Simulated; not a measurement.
`CC1(F)C=C1` → 4 C• + F• + 5 H•  (atomization)

Program: an electronic-structure code. Geometries: PBE0-D4/def2-TZVP. ΔE: electronic, gas phase. CBS: MP2 limit from def2 TZ/QZ plus the TZ coupled-cluster correction, frozen cores. This one scheme is used for every species, atoms too. DFT in def2-TZVPP. B3LYP here is the variant with VWN-RPA as its local correlation; programs differ in this. Open shells (•) are unrestricted, without spin–orbit coupling. Spin–orbit coupling would lower the free atoms: a little for C, F.

```csv
level,ΔE (kcal/mol)
B3LYP-D4,995.0
B2PLYP,986.7
revPBE,988.9
BLYP,987.5
LC-ωPBE,1002.7
SCS-MP2/def2-TZVPP,981.5
CCSD(T)/def2-TZVPP,968.6
HF/CBS(def2),722.6
```

**Question.** What does CCSD(T)/CBS give? (Best estimate.)

**Answer.** The program gave: +993.3 kcal/mol. The listed levels differ from it by 1.7, -6.6, -4.4, -5.8, 9.4, -11.8, -24.7, -270.7 kcal/mol.

Largest T1 diagnostic among the species: 0.011.

From r2SCAN to r2SCAN0 (25 % exact exchange), in def2-TZVPP and without D4, ΔE moves by −17.1 kcal/mol: exact exchange takes away binding that semilocal exchange gives to molecules. Leaving LDA and LC-ωPBE aside and taking each functional with its dispersion term where it has one, the values, not all of them listed here, spread over 70.9 kcal/mol, from BHLYP-D4 to PBE-D4. LDA lies +131.8 kcal/mol from PBE without D4, its usual overbinding.

For atomizations the MP2-based limit and the directly extrapolated one differ by several kJ/mol either way, and by 10 to 25 for some Ge, Se and Sn compounds, so smaller differences from it don't rank the levels.

Wall-clock times of runs on species here (10 atoms): PBE-D4/def2-TZVPP single point, 3.6 s; LC-wPBE/def2-TZVPP single point, 3.8 s; BHLYP-D4/def2-TZVPP single point, 4.2 s; B3LYP-D4/def2-TZVPP single point, 7 s; CCSD(T)/def2-TZVPP single point, 3.2 min; PBE0-D4/def2-TZVP vibrational analysis, 3.4 min. They ran on 2 threads of Arm Neoverse V1. The hosts were shared, so the times are rough. The program was a development build.
